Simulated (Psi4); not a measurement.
# BNH2O (SMILES BN=O): a chain of runs

Aim: a geometry optimisation (PBE0/pcseg-1), then the harmonic vibrations of BNH2O. 

Program for the calculation: Psi4 1.11.

**1. The molecule**

BNH2O has 5 atoms, charge 0, and is taken as a singlet. As SMILES, `BN=O`. Geometry: relaxed at GFN2-xTB. The run starts from this shape.

Bond lengths: B1–N2 1.295 Å, N2–O3 1.192 Å, B1–H4 1.165 Å, B1–H5 1.166 Å. Angles: B1–N2–O3 179.9°, N2–B1–H4 118.8°, N2–B1–H5 118.8°, H4–B1–H5 122.4°.

**2. A geometry optimisation at PBE0/pcseg-1 (density fitting) (run 1)**

run.py reads:

```python
import numpy as np
from ase.calculators.psi4 import Psi4
from ase import Atoms
from ase.optimize import LBFGS

atoms = Atoms(['B', 'N', 'O', 'H', 'H'], positions=[
    [-0.303260, 0.384710, -0.206480],
    [0.435210, -0.552070, 0.296940],
    [1.113730, -1.415380, 0.760240],
    [-1.158940, 0.091910, -0.941520],
    [-0.086740, 1.490830, 0.090820],
])
calc = Psi4(atoms=atoms, method='pbe0', basis='pcseg-1', memory='1600MB', num_threads=1, charge=0, multiplicity=1, label='calc')
atoms.calc = calc

opt = LBFGS(atoms)
done = opt.run(fmax=0.01, steps=60)
print('converged:', done)
for s, p in zip(atoms.symbols, atoms.positions):
    print(f'{s:2s} {p[0]:12.6f} {p[1]:12.6f} {p[2]:12.6f}')
```

Run with:

```bash
$ python run.py
```

calc.dat:

```text
[...]
  Running in c1 symmetry.
[...]
  Nuclear repulsion =   58.462422618071272
[...]
  Multiplicity = 1
[...]
  Nalpha       = 11
  Nbeta        = 11
[...]
    Number of basis functions: 52
[...]
   @DF-RKS iter   1:  -155.63234386542837   -3.78157e-01   7.65644e-03 ADIIS/DIIS
[...]
   @DF-RKS iter  11:  -155.73089511619060   -1.08002e-12   6.15603e-10 DIIS
[...]
    Orbital Energies [Eh]
    ---------------------
    Doubly Occupied:
       1A    -19.313710     2A    -14.535493     3A     -6.793361
       4A     -1.263735     5A     -0.822103     6A     -0.598091
       7A     -0.538344     8A     -0.528966     9A     -0.454200
      10A     -0.385981    11A     -0.261498
[...]
  @DF-RKS Final Energy:  -155.73089511619060
   => Energetics <=
    Nuclear Repulsion Energy =             58.4624226180712725
    One-Electron Energy =                -326.5491959383027165
    Two-Electron Energy =                 127.5408820579936275
    DFT Exchange-Correlation Energy =     -15.1850038539527841
    Empirical Dispersion Energy =           0.0000000000000000
    VV10 Nonlocal Energy =                  0.0000000000000000
    Total Energy =                       -155.7308951161905952
[...]
 Multipole Moments:
 ------------------------------------------------------------------------------------
     Multipole            Electronic (a.u.)      Nuclear  (a.u.)        Total (a.u.)
 ------------------------------------------------------------------------------------
 L = 1.  Multiply by 2.5417464519 to convert [e a0] to [Debye]
 Dipole X            :          1.1292655           -1.2600287           -0.1307632
 Dipole Y            :         -1.4344373            1.6006134            0.1661762
 Dipole Z            :          0.7707020           -0.8599801           -0.0892781
 Magnitude           :                                                    0.2295302
[...]
  -Total Gradient:
     Atom            X                  Y                   Z
    ------   -----------------  -----------------  -----------------
       1       -0.000017195111     0.000036539694    -0.000024073483
       2       -0.000059150135     0.000045827799    -0.000035816207
       3        0.000055619741    -0.000062627123     0.000036512276
       4       -0.000008904498    -0.000031281187    -0.000006452813
       5        0.000017975225     0.000026330867     0.000021880115
[...]
```

On the terminal:

```text
Step     Time          Energy          fmax
LBFGS:    0 hh:mm:ss    -4237.565397        3.618966
LBFGS:    1 hh:mm:ss    -4237.427343        8.037283
LBFGS:    2 hh:mm:ss    -4237.635691        0.558386
LBFGS:    3 hh:mm:ss    -4237.643576        0.317933
LBFGS:    4 hh:mm:ss    -4237.648765        0.132085
LBFGS:    5 hh:mm:ss    -4237.649737        0.123821
LBFGS:    6 hh:mm:ss    -4237.651907        0.146467
LBFGS:    7 hh:mm:ss    -4237.653060        0.117724
LBFGS:    8 hh:mm:ss    -4237.653475        0.036687
LBFGS:    9 hh:mm:ss    -4237.653503        0.004699
converged: True
B     -0.316888     0.402732    -0.216391
N      0.441122    -0.560465     0.301164
O      1.107956    -1.407649     0.756286
H     -1.181020     0.045319    -0.964485
H     -0.050977     1.519817     0.123559
```

Run time: 18 s. Hardware: 1 thread of AMD EPYC 9R45 (Zen 5), shared host; peak memory 0.5 GiB.

Step by step:

| step | energy from the first frame kept (eV) | largest force (eV/Å) |
| --- | --- | --- |
| 0 | 0.0000 | 3.6190 |
| 1 | 0.1381 | 8.0373 |
| 2 | -0.0703 | 0.5584 |
| 3 | -0.0782 | 0.3179 |
| 4 | -0.0834 | 0.1321 |
| 5 | -0.0843 | 0.1238 |
| 6 | -0.0865 | 0.1465 |
| 7 | -0.0877 | 0.1177 |
| 8 | -0.0881 | 0.0367 |
| 9 | -0.0881 | 0.0047 |

After the run. Bond lengths: B1–N2 1.330 Å, N2–O3 1.170 Å, B1–H4 1.198 Å, B1–H5 1.198 Å. Angles: B1–N2–O3 180.0°, N2–B1–H4 116.0°, N2–B1–H5 116.0°, H4–B1–H5 128.0°.

**3. The harmonic vibrations at PBE0/pcseg-1 (density fitting) (run 2)**

run.py reads:

```python
import numpy as np
from ase.calculators.psi4 import Psi4
from ase import Atoms
from ase.vibrations import Vibrations

atoms = Atoms(['B', 'N', 'O', 'H', 'H'], positions=[
    [-0.313499, 0.398391, -0.213988],
    [0.444511, -0.564806, 0.303566],
    [1.111345, -1.411990, 0.758688],
    [-1.177630, 0.040978, -0.962083],
    [-0.047588, 1.515475, 0.125962],
])
calc = Psi4(atoms=atoms, method='pbe0', basis='pcseg-1', memory='1600MB', num_threads=1, charge=0, multiplicity=1, label='bh2no')
atoms.calc = calc

vib = Vibrations(atoms, delta=0.005)
vib.run()
vib.summary()
```

Run with:

```bash
$ python run.py
```

bh2no.dat:

```text
[...]
  Running in c1 symmetry.
[...]
  Nuclear repulsion =   58.460240263291389
[...]
  Multiplicity = 1
[...]
  Nalpha       = 11
  Nbeta        = 11
[...]
    Number of basis functions: 52
[...]
   @DF-RKS iter   1:  -155.63249228701474   -3.78400e-01   7.65160e-03 ADIIS/DIIS
[...]
   @DF-RKS iter  11:  -155.73089346213627   -4.26326e-13   1.62847e-09 DIIS
[...]
    Orbital Energies [Eh]
    ---------------------
    Doubly Occupied:
       1A    -19.313696     2A    -14.535490     3A     -6.793490
       4A     -1.263729     5A     -0.822117     6A     -0.598085
       7A     -0.538352     8A     -0.528962     9A     -0.453956
      10A     -0.386015    11A     -0.261499
[...]
  @DF-RKS Final Energy:  -155.73089346213627
   => Energetics <=
    Nuclear Repulsion Energy =             58.4602402632913893
    One-Electron Energy =                -326.5452130214235922
    Two-Electron Energy =                 127.5387957395400633
    DFT Exchange-Correlation Energy =     -15.1847164435441080
    Empirical Dispersion Energy =           0.0000000000000000
    VV10 Nonlocal Energy =                  0.0000000000000000
    Total Energy =                       -155.7308934621362653
[...]
 Multipole Moments:
 ------------------------------------------------------------------------------------
     Multipole            Electronic (a.u.)      Nuclear  (a.u.)        Total (a.u.)
 ------------------------------------------------------------------------------------
 L = 1.  Multiply by 2.5417464519 to convert [e a0] to [Debye]
 Dipole X            :          1.1291224           -1.2600282           -0.1309058
 Dipole Y            :         -1.4346704            1.6006128            0.1659424
 Dipole Z            :          0.7660617           -0.8554005           -0.0893387
 Magnitude           :                                                    0.2294659
[...]
  -Total Gradient:
     Atom            X                  Y                   Z
    ------   -----------------  -----------------  -----------------
       1       -0.000160072457    -0.000512586124    -0.000394137769
       2       -0.000046624520     0.000147435401    -0.000026746226
       3        0.000026300113    -0.000087354154     0.000050250951
       4       -0.000045145369    -0.000124695209     0.000034510660
       5        0.000213913675     0.000591947727     0.000328197894
[...]
```

On the terminal:

```text
---------------------
  #    meV     cm^-1
---------------------
  0    0.1i      0.8i
  1    0.1i      0.5i
  2    0.0       0.3
  3    0.5       4.0
  4    0.7       5.6
  5    2.3      18.9
  6   42.0     338.7
  7   42.9     345.8
  8   93.9     757.6
  9  102.1     823.5
 10  120.9     975.4
 11  149.0    1201.8
 12  253.2    2042.6
 13  327.3    2639.9
 14  340.2    2743.9
---------------------
Zero-point energy: 0.738 eV
```

Run time: 55 s. Hardware: 1 thread of AMD EPYC 9R45 (Zen 5), shared host; peak memory 0.81 GiB.

**4. Outcome**

| quantity | value |
| --- | --- |
| run 1, PBE0/pcseg-1: total energy at the end | -155.73090 Eh |
| run 1, PBE0/pcseg-1: dipole moment | 0.58 D |
| run 1, PBE0/pcseg-1: HOMO energy | -7.12 eV |
| run 1, PBE0/pcseg-1: LUMO energy | -3.17 eV |
| run 1, PBE0/pcseg-1: HOMO–LUMO gap | 3.95 eV |

**Reading.** The optimisation (run 1, PBE0/pcseg-1) took 9 steps and changed the energy by -0.088 eV.
